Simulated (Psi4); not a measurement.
**C3H5NO (methoxyacetonitrile): M06-2X/def2-SVP**

Aim: the energy change on altering one bond length of C3H5NO (methoxyacetonitrile) at M06-2X/def2-SVP, from 2 runs. 

The results are computed with Psi4 1.11.

1 further run of the same task is left out (set aside as unsound or not needed).

**1. Starting point**

C3H5NO has 10 atoms, charge 0, and is taken as a singlet. As SMILES, `COCC#N`. The coordinates come from a PBE0-D4/def2-TZVP relaxation. This is one conformer, not always the lowest.

Bond lengths: C1–O2 1.410 Å, O2–C3 1.392 Å, C3–C4 1.471 Å, C4–N5 1.149 Å, C1–H6 1.089 Å, C1–H7 1.096 Å, C1–H8 1.098 Å, C3–H9 1.092 Å, C3–H10 1.100 Å. Some angles: C1–O2–C3 113.3°, O2–C3–C4 113.0°, C3–C4–N5 179.1°, O2–C1–H6 106.8°, O2–C1–H7 111.5°, O2–C1–H8 111.1°, O2–C3–H9 107.5°, O2–C3–H10 111.9°, C4–C3–H9 108.5°, C4–C3–H10 107.8°.

**2. A single-point energy at M06-2X/def2-SVP**

job.inp reads:

```
memory 2.2 GB

molecule {
  0 1
  C     -2.53431171     0.37626337     0.28742734
  O     -0.89433179    -0.57200120    -1.58736994
  C      1.50671643    -1.14199929    -0.67616290
  C      2.91142545     1.10505515     0.16193063
  N      3.98119941     2.87278055     0.82979764
  H     -4.35494944     0.68948547    -0.61784596
  H     -1.84286092     2.16761035     1.06427486
  H     -2.76582205    -0.98617248     1.83437605
  H      2.55712070    -2.03404451    -2.21230237
  H      1.43587060    -2.47697742     0.91589356
  units bohr
  symmetry c1
  no_reorient
  no_com
}

set basis def2-SVP
set puream true
set e_convergence 1e-09
set d_convergence 1e-08
set scf_type pk
set dft_radial_points 99
set dft_spherical_points 590

e_tot, wfn = energy('m06-2x', return_wfn=True)
oeprop(wfn, 'WIBERG_LOWDIN_INDICES', 'MULLIKEN_CHARGES', 'DIPOLE')
print_variables()
```

Command:

```console
$ psi4 job.inp job.out -n 1
```

job.out:

```text
[...]
  Running in c1 symmetry.
[...]
  Nuclear repulsion =  160.882146590897634
[...]
  Multiplicity = 1
[...]
  Nalpha       = 19
  Nbeta        = 19
[...]
    Number of basis functions: 95
[...]
   @RKS iter   1:  -246.81065909415710   -5.74167e-01   5.80892e-03 DIIS/ADIIS
[...]
   @RKS iter  12:  -246.96451465360175   -4.14957e-12   5.17764e-09 DIIS
[...]
    Orbital Energies [Eh]
    ---------------------
    Doubly Occupied:
       1A    -19.660355     2A    -14.770570     3A    -10.654649
       4A    -10.611193     5A    -10.596032     6A     -1.179548
       7A     -1.010808     8A     -0.862353     9A     -0.767138
      10A     -0.621914    11A     -0.592263    12A     -0.590386
      13A     -0.512521    14A     -0.484264    15A     -0.448475
      16A     -0.431086    17A     -0.413335    18A     -0.396016
      19A     -0.364249
[...]
  @RKS Final Energy:  -246.96451465360175
   => Energetics <=
    Nuclear Repulsion Energy =            160.8821465908976336
    One-Electron Energy =                -652.5062797824880363
    Two-Electron Energy =                 260.7883176745647802
    DFT Exchange-Correlation Energy =     -16.1286991365761345
    Empirical Dispersion Energy =           0.0000000000000000
    VV10 Nonlocal Energy =                  0.0000000000000000
    Total Energy =                       -246.9645146536017819
[...]
 Multipole Moments:
 ------------------------------------------------------------------------------------
     Multipole            Electronic (a.u.)      Nuclear  (a.u.)        Total (a.u.)
 ------------------------------------------------------------------------------------
 L = 1.  Multiply by 2.5417464519 to convert [e a0] to [Debye]
 Dipole X            :        -27.7106185           27.0460815           -0.6645371
 Dipole Y            :        -15.8996940           14.9292710           -0.9704230
 Dipole Z            :          7.4031140           -7.2668095            0.1363045
 Magnitude           :                                                    1.1840225
[...]
  Mulliken Charges: (a.u.)
   Center  Symbol    Alpha    Beta     Spin     Total
       1     C     2.94158  2.94158  0.00000  0.11684
       2     O     4.20684  4.20684  0.00000 -0.41369
       3     C     2.84878  2.84878  0.00000  0.30244
       4     C     3.14725  3.14725  0.00000 -0.29449
       5     N     3.50463  3.50463  0.00000 -0.00927
       6     H     0.46814  0.46814  0.00000  0.06371
       7     H     0.47221  0.47221  0.00000  0.05557
       8     H     0.48528  0.48528  0.00000  0.02944
       9     H     0.45946  0.45946  0.00000  0.08108
      10     H     0.46582  0.46582  0.00000  0.06836
[...]
```

Run time: 31 s. Hardware: 1 thread of Intel Xeon 6975P-C (Granite Rapids), shared host; peak memory 1.2 GiB.

**3. The distorted shape: energy and gradient at M06-2X/def2-SVP**

input.inp reads:

```
memory 2200 mb

molecule {
  C
  O 1 r2
  C 2 r3 1 a3
  C 3 r4 2 a4 1 d4
  N 4 r5 2 a5 3 d5
  H 1 r6 2 a6 3 d6
  H 1 r7 6 a7 2 d7
  H 1 r8 6 a8 7 d8
  H 3 r9 2 a9 1 d9
  H 3 r10 9 a10 2 d10

  r2 = 1.410394
  r3 = 1.392071
  a3 = 113.26936
  r4 = 1.470776
  a4 = 112.98986
  d4 = -66.06728
  r5 = 1.149097
  a5 = 146.86588
  d5 = -178.98084
  r6 = 1.088659
  a6 = 106.80893
  d6 = -178.07636
  r7 = 1.096115
  a7 = 109.19488
  d7 = 120.67198
  r8 = 1.097692
  a8 = 109.23173
  d8 = 119.11573
  r9 = 1.2559
  a9 = 107.48139
  d9 = 174.31055
  r10 = 1.100107
  a10 = 108.04816
  d10 = 120.94769
  symmetry c1
}

set basis def2-SVP
set reference rks
set puream true
set e_convergence 1e-09
set d_convergence 1e-08
set scf_type pk
set dft_radial_points 99
set dft_spherical_points 590

result, w = gradient('m06-2x', return_wfn=True)
oeprop(w, 'WIBERG_LOWDIN_INDICES', 'QUADRUPOLE', 'LOWDIN_CHARGES', title='M06-2X')
print_variables()
```

Command:

```console
$ psi4 input.inp input.out -n 1
```

input.out:

```text
[...]
  Running in c1 symmetry.
[...]
  Nuclear repulsion =  160.177084381671904
[...]
  Multiplicity = 1
[...]
  Nalpha       = 19
  Nbeta        = 19
[...]
    Number of basis functions: 95
[...]
   @RKS iter   1:  -246.79287439018955   -6.22193e-01   5.87635e-03 DIIS/ADIIS
[...]
   @RKS iter  12:  -246.95291175456450   -6.76437e-12   6.48707e-09 DIIS
[...]
  @RKS Final Energy:  -246.95291175456450
   => Energetics <=
    Nuclear Repulsion Energy =            160.1770843816719037
    One-Electron Energy =                -651.1341014133917042
    Two-Electron Energy =                 260.1092090756085895
    DFT Exchange-Correlation Energy =     -16.1051037984532925
    Empirical Dispersion Energy =           0.0000000000000000
    VV10 Nonlocal Energy =                  0.0000000000000000
    Total Energy =                       -246.9529117545645249
[...]
  -Total Gradient:
     Atom            X                  Y                   Z
    ------   -----------------  -----------------  -----------------
       1       -0.000534652443    -0.000499754815    -0.006927114982
       2        0.000366295406     0.005399005362    -0.001338455282
       3       -0.008388111007    -0.016764529729    -0.061648732509
       4       -0.002892477630    -0.002026169167    -0.003633002932
       5        0.007898952253     0.004573275142     0.002396947657
       6       -0.000134632422    -0.004397287503     0.001966408448
       7        0.003935702282     0.002103303656     0.001744575274
       8       -0.003473497888     0.002106933265     0.001685440173
       9        0.006592786416     0.007616600835     0.066651034512
      10       -0.003371925357     0.001862135872    -0.000967024960
[...]
 Multipole Moments:
 ------------------------------------------------------------------------------------
     Multipole            Electronic (a.u.)      Nuclear  (a.u.)        Total (a.u.)
 ------------------------------------------------------------------------------------
 L = 1.  Multiply by 2.5417464519 to convert [e a0] to [Debye]
 Dipole X            :         -2.7434878            3.8693713            1.1258834
 Dipole Y            :         -2.1014169            2.4218292            0.3204122
 Dipole Z            :          2.3235461           -2.4988976           -0.1753515
 Magnitude           :                                                    1.1836493
 L = 2.  Multiply by 1.3450342976 to convert [e a0^2] to [Debye ang]
 Quadrupole XX       :       -142.8186007          117.9720131          -24.8465876
 Quadrupole XY       :       -110.1446512          106.6233930           -3.5212583
[...]
```

Run time: 35 s. Hardware: 1 thread of Intel Xeon 6975P-C (Granite Rapids), shared host; peak memory 1.2 GiB.

**4. Outcome**

Level: M06-2X/def2-SVP.

| quantity | value |
| --- | --- |
| first shape: total energy | -246.96451 Eh |
| first shape: dipole moment | 3.01 D |
| first shape: HOMO energy | -9.91 eV |
| first shape: LUMO energy | 1.41 eV |
| first shape: HOMO–LUMO gap | 11.33 eV |
| distorted shape: total energy | -246.95291 Eh |
| distorted shape: dipole moment | 3.01 D |
| distorted shape: HOMO energy | -9.94 eV |
| distorted shape: LUMO energy | 1.26 eV |
| distorted shape: HOMO–LUMO gap | 11.19 eV |
| distorted shape: largest force on an atom | 3.466 eV/Å |
| energy change with the C3–H9 bond stretched from 1.092 to 1.256 Å | 0.316 eV |

In words: With the C3–H9 bond stretched from 1.092 to 1.256 Å the energy rises by 0.32 eV (7.3 kcal/mol). The first shape isn't relaxed at this level, so the change isn't measured from a minimum.
